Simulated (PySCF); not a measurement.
**Telling isomers of C₅H₉N apart by NMR**

Theoretical values (PySCF 2.14.0 with density-fitted response routines): coordinates at the GFN2-xTB level, shieldings: GIAO PBE0/pcSseg-1. Non-relativistic Hamiltonian, rapidly exchanging positions averaged, one computed conformer, isolated molecule.

Referencing at the same level of theory: TMS for ¹H, ¹³C. Where no couplings were computed, multiplicities follow the n + 1 count of equivalent neighbours, and m marks all less simple cases (inequivalent or close neighbours, rings, F or P nearby). Shifts are as computed. Against solution values, carbons near 30 ppm lie about +3 ppm off and those near 130 ppm about +5 ppm. Of 1211 compounds with measured shifts, 218 miss one by over three times the rms of a fit or turn the order of signals round; such compounds aren't used in these exercises. OH and NH positions are gas-phase values without hydrogen bonding to other molecules.

(1) Tabulate the signals of `C=C1C[C@@H]1NC`, `C/C=C/N=C/C`, `C=CC/C=N/C` and their relative energies.

(2) What is the quickest way to tell C=C1C[C@@H]1NC from C/C=C/N=C/C?

(3) What is the quickest way to tell C/C=C/N=C/C from C=CC/C=N/C?

(4) What is the quickest way to tell C=C1C[C@@H]1NC from C=CC/C=N/C?

Results:

(1) 
| SMILES | carbon types | δC | δH | E rel. (kcal/mol) |
| --- | --- | --- | --- | --- |
| C=C1C[C@@H]1NC | 1×C 1×CH 2×CH2 1×CH3 | 144.7, 110.4, 38.6, 38.5, 15.0 | 5.90 (m, 1H), 5.81 (m, 1H), 2.68 (s, 3H), 2.56 (m, 1H), 1.17 (m, 1H), 1.04 (m, 1H), 0.76 (br s, 1H) | 29.9 |
| C/C=C/N=C/C | 3×CH 2×CH3 | 160.7, 148.2, 139.1, 26.9, 19.4 | 7.64 (q, 1H), 6.79 (d, 1H), 6.45 (m, 1H), 2.12 (d, 3H), 1.95 (d, 3H) | 0.0 |
| C=CC/C=N/C | 2×CH 2×CH2 1×CH3 | 165.7, 143.6, 124.7, 50.9, 49.4 | 7.54 (t, 1H), 5.98 (m, 1H), 5.52 (m, 1H), 5.41 (m, 1H), 3.60 (s, 3H), 3.07 (m, 2H) | 10.0 |

Energies are electronic energies at PBE0/pcSseg-1 on these geometries, without zero-point or thermal terms, each for the one conformer computed, which needn't be the lowest.

(2) Both give the same number of carbon signals, but DEPT or the intensities differ. The first has a fully substituted alkene carbon (C) at 144.7 ppm, the second a C=N carbon (CH) at 160.7 ppm. In the proton spectra the most deshielded non-exchanging signals are 5.90 (m, 1H) and 7.64 (q, 1H).

(3) Both give the same number of carbon signals, but DEPT or the intensities differ. The first has an allylic methyl carbon (CH3) at 19.4 ppm, the second a terminal =CH2 carbon at 124.7 ppm. Their most deshielded carbons lie at 160.7 and 165.7 ppm.

(4) Both give the same number of carbon signals, but DEPT or the intensities differ. The first has a fully substituted alkene carbon (C) at 144.7 ppm, the second a C=N carbon (CH) at 165.7 ppm. In the proton spectra the most deshielded non-exchanging signals are 5.90 (m, 1H) and 7.54 (t, 1H).

Time and hardware: 3 timed runs behind this (PBE0/pcSseg-1 NMR shielding; inputs of 15 atoms) took 13 to 14 s of wall time each, on one thread of Arm Neoverse V1 (where recorded). Some hosts were shared, so the times are rough.
